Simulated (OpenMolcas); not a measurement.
**How basis sets differ on C3H4F2 (SMILES C/C(F)=C/F)**

The species is C3H4F2 (9 atoms), meant as a singlet with charge 0. As SMILES, `C/C(F)=C/F`. The coordinates come from a PBE0-D4/def2-TZVP relaxation.

Quantity: the HOMO–LUMO gap, in eV. The values are calculated.

```csv
level,kind,program,value (eV)
HF/ANO-RCC-MB (DKH2),Hartree–Fock,OpenMolcas,15.71
HF/STO-3G,Hartree–Fock,OpenMolcas,15.99
HF/3-21G,Hartree–Fock,OpenMolcas,14.95
HF/def2-SVP,Hartree–Fock,OpenMolcas,14.79
```

The values span 14.79 to 15.99 eV. A Hartree–Fock LUMO above zero doesn't converge with the basis: it sinks as sets grow more diffuse. Orbital gaps aren't excitation energies.

Timing: 4 timed runs behind this (inputs of 9 atoms) needed 2 to 8.7 s of wall time each, on one thread of Arm Neoverse V1 or Intel Xeon Platinum 8259CL (Skylake/Cascade Lake). The hosts were shared with other jobs.
